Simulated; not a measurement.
Molecular dynamics of C5H10

Input file:

```yaml
crystal:
  periodic: [false, false, false]
  atoms:
    - { symbol: C, position_ang: [0.155596, -0.582019, -2.606375] }
    - { symbol: C, position_ang: [-0.110282, 0.660635, -2.180119] }
    - { symbol: H, position_ang: [-0.639385, -1.263449, -2.952457] }
    - { symbol: H, position_ang: [1.182413, -0.983336, -2.633391] }
    - { symbol: H, position_ang: [0.68507, 1.342499, -1.835679] }
    - { symbol: H, position_ang: [-1.136903, 1.062634, -2.155091] }
    - { symbol: C, position_ang: [0.723879, -0.508833, 1.547824] }
    - { symbol: C, position_ang: [-0.801931, -0.408933, 1.469133] }
    - { symbol: C, position_ang: [0.032165, 0.83844, 1.774213] }
    - { symbol: H, position_ang: [1.166393, -1.01623, 2.418376] }
    - { symbol: H, position_ang: [1.276577, -0.652211, 0.606841] }
    - { symbol: H, position_ang: [-1.393621, -0.849076, 2.286052] }
    - { symbol: H, position_ang: [-1.268071, -0.484223, 0.474774] }
    - { symbol: H, position_ang: [0.122017, 1.603188, 0.987837] }
    - { symbol: H, position_ang: [0.006083, 1.240914, 2.798162] }
magnetization:
  spin_polarized: true
basis:
  gaussian: { orbitals: STO-3G }
hamiltonian:
  xc: pbe
md:
  timestep: 0.25
  n_steps: 333
  ensemble: nvt_langevin
  temperature: 700.0
  initial_velocities: maxwell_boltzmann
  seed: 24535
  friction: 0.02
```

Command:

```bash
$ dft run input.yaml --threads 1 --pin off --max-ram 2048MiB --backend cpu --events-out ev --progress --plain --runs-dir out
```

It starts from a relaxed structure.

Output, in part (one step line in 12, the closing report, with atoms numbered from 0):

```
md step     0: t =     0.00 fs  T =   653.3 K  F+E_penalty+E_count = -5274.08724909 eV  E_kin = 1.266748 eV  (23 SCF iters)
md step    12: t =     3.00 fs  T =   489.7 K  F+E_penalty+E_count = -5273.60030384 eV  E_kin = 0.949547 eV  (23 SCF iters)
md step    24: t =     6.00 fs  T =   387.1 K  F+E_penalty+E_count = -5273.22706812 eV  E_kin = 0.750488 eV  (24 SCF iters)
md step    36: t =     9.00 fs  T =   422.0 K  F+E_penalty+E_count = -5273.25421658 eV  E_kin = 0.818156 eV  (24 SCF iters)
md step    48: t =    12.00 fs  T =   569.5 K  F+E_penalty+E_count = -5273.39219494 eV  E_kin = 1.104229 eV  (24 SCF iters)
md step    60: t =    15.00 fs  T =   713.0 K  F+E_penalty+E_count = -5273.65104108 eV  E_kin = 1.382432 eV  (24 SCF iters)
md step    72: t =    18.00 fs  T =   606.8 K  F+E_penalty+E_count = -5273.27921077 eV  E_kin = 1.176585 eV  (23 SCF iters)
md step    84: t =    21.00 fs  T =   518.8 K  F+E_penalty+E_count = -5273.11470852 eV  E_kin = 1.005864 eV  (23 SCF iters)
md step    96: t =    24.00 fs  T =   475.2 K  F+E_penalty+E_count = -5273.08273987 eV  E_kin = 0.921350 eV  (23 SCF iters)
md step   108: t =    27.00 fs  T =   511.0 K  F+E_penalty+E_count = -5273.28145077 eV  E_kin = 0.990821 eV  (24 SCF iters)
md step   120: t =    30.00 fs  T =   649.8 K  F+E_penalty+E_count = -5273.59128871 eV  E_kin = 1.259937 eV  (24 SCF iters)
md step   132: t =    33.00 fs  T =   438.0 K  F+E_penalty+E_count = -5273.31990129 eV  E_kin = 0.849324 eV  (27 SCF iters)
md step   144: t =    36.00 fs  T =   489.7 K  F+E_penalty+E_count = -5273.26084726 eV  E_kin = 0.949528 eV  (24 SCF iters)
md step   156: t =    39.00 fs  T =   705.6 K  F+E_penalty+E_count = -5273.35941299 eV  E_kin = 1.367991 eV  (27 SCF iters)
md step   168: t =    42.00 fs  T =   789.5 K  F+E_penalty+E_count = -5273.32236163 eV  E_kin = 1.530836 eV  (24 SCF iters)
md step   180: t =    45.00 fs  T =   570.9 K  F+E_penalty+E_count = -5272.89760815 eV  E_kin = 1.106985 eV  (23 SCF iters)
md step   192: t =    48.00 fs  T =   564.0 K  F+E_penalty+E_count = -5272.70198538 eV  E_kin = 1.093509 eV  (25 SCF iters)
md step   204: t =    51.00 fs  T =   723.7 K  F+E_penalty+E_count = -5272.91893683 eV  E_kin = 1.403096 eV  (24 SCF iters)
md step   216: t =    54.00 fs  T =   768.1 K  F+E_penalty+E_count = -5273.05828413 eV  E_kin = 1.489266 eV  (27 SCF iters)
md step   228: t =    57.00 fs  T =   672.4 K  F+E_penalty+E_count = -5273.08439827 eV  E_kin = 1.303773 eV  (23 SCF iters)
md step   240: t =    60.00 fs  T =   760.4 K  F+E_penalty+E_count = -5273.28815644 eV  E_kin = 1.474370 eV  (24 SCF iters)
md step   252: t =    63.00 fs  T =   675.6 K  F+E_penalty+E_count = -5272.96250211 eV  E_kin = 1.309999 eV  (25 SCF iters)
md step   264: t =    66.00 fs  T =   537.7 K  F+E_penalty+E_count = -5272.76246605 eV  E_kin = 1.042515 eV  (23 SCF iters)
md step   276: t =    69.00 fs  T =   676.8 K  F+E_penalty+E_count = -5273.07380235 eV  E_kin = 1.312188 eV  (24 SCF iters)
md step   288: t =    72.00 fs  T =   730.1 K  F+E_penalty+E_count = -5273.24358158 eV  E_kin = 1.415556 eV  (25 SCF iters)
md step   300: t =    75.00 fs  T =   790.5 K  F+E_penalty+E_count = -5273.40596684 eV  E_kin = 1.532725 eV  (24 SCF iters)
md step   312: t =    78.00 fs  T =   757.7 K  F+E_penalty+E_count = -5273.11561624 eV  E_kin = 1.469056 eV  (25 SCF iters)
md step   324: t =    81.00 fs  T =   766.6 K  F+E_penalty+E_count = -5273.10929849 eV  E_kin = 1.486359 eV  (23 SCF iters)
md step   333: t =    83.25 fs  T =   718.7 K  F+E_penalty+E_count = -5273.15541206 eV  E_kin = 1.393445 eV  (27 SCF iters)
Total energy: -5273.15544146 eV, -193.7848882005 hartree
Atom 0 at     0.727007    -0.415655    -2.917729 Å, force     2.447073    -0.982316     1.518781 eV/Å
Atom 1 at    -0.186428    -0.024498    -2.015080 Å, force     0.816382     0.448071    -0.134321 eV/Å
Atom 2 at     0.404720    -1.164729    -3.639635 Å, force     0.049599     0.184234    -1.240366 eV/Å
Atom 3 at     1.891711    -0.375374    -2.702557 Å, force    -2.594548     0.103691    -0.537379 eV/Å
Atom 4 at     0.127904     0.435631    -1.071704 Å, force    -0.249346     0.603852     0.024654 eV/Å
Atom 5 at    -1.252538    -0.128679    -2.216071 Å, force    -0.522199    -0.252011     0.169332 eV/Å
Atom 6 at     0.413300    -0.789294     1.367379 Å, force    -1.034088     1.825034    -0.019356 eV/Å
Atom 7 at    -1.152917    -0.691534     1.576967 Å, force     3.914558    -1.829953     4.257916 eV/Å
Atom 8 at    -0.254527     0.500395     1.982803 Å, force    -1.271905    -0.881379    -1.454850 eV/Å
Atom 9 at     0.989411    -1.330356     2.156135 Å, force    -0.373569    -0.180570    -0.730220 eV/Å
Atom 10 at     0.886368    -0.709960     0.353929 Å, force    -0.358162    -0.221378     0.745108 eV/Å
Atom 11 at    -1.417085    -1.364627     2.441095 Å, force    -0.234116     0.684799    -0.705547 eV/Å
Atom 12 at    -1.909389    -0.639096     0.878168 Å, force    -1.875263     0.306723    -2.832568 eV/Å
Atom 13 at    -0.517512     1.405887     1.372574 Å, force     0.972868    -0.423941     0.539608 eV/Å
Atom 14 at    -0.177322     0.596280     3.064355 Å, force     0.312717     0.615142     0.399209 eV/Å
Dipole moment:    -0.017907    -0.032351     0.037185 e Å
```

The run went to its last step. A run of 0.083 ps of so small a system gives no equilibrium averages. Limits of this set-up: minimal basis.

The same pairs are bonded in the first frame and the last. Pairs count as bonded within 1.25 times the sum of covalent radii (0.12 Å more for H–H).

Last frame:

```xyz
15
Properties=species:S:1:pos:R:3
C 0.727 -0.416 -2.918
C -0.186 -0.025 -2.015
H 0.405 -1.165 -3.640
H 1.892 -0.375 -2.703
H 0.128 0.436 -1.072
H -1.252 -0.129 -2.216
C 0.413 -0.789 1.367
C -1.153 -0.692 1.577
C -0.255 0.500 1.983
H 0.989 -1.330 2.156
H 0.886 -0.710 0.354
H -1.417 -1.365 2.441
H -1.909 -0.639 0.878
H -0.517 1.406 1.373
H -0.177 0.596 3.064
```

Run time: 19 min on 1 thread of Arm Neoverse V1, on a shared host, peak memory 0.12 GiB.
